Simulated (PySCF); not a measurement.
Homolysis of single bonds, series B Cl-CH3. Isolated molecules, 0 K electronic values unless said otherwise. Strings in code marks are SMILES.

These are PBE-D3(BJ)/def2-TZVP // ωB97X-D3(BJ)/def2-TZVP (PySCF) values and carry that method's errors. 

| species | dipole moment (D) |
|---|---|
| whole molecule (`B(Cl)(Cl)Cl`) | 0.00 |
| radical fragment (`[B](Cl)Cl`) | 0.43 |
| whole molecule (`CB(Cl)Cl`) | 1.34 |
| radical fragment (`[CH3]`) | [?] |
| radical fragment (`C[B]Cl`) | 1.36 |
| whole molecule (`CB(C)Cl`) | 1.49 |

### Question
Some entries are withheld; supply them.

### Answer

- radical fragment (`[CH3]`), dipole moment (D): 0.00
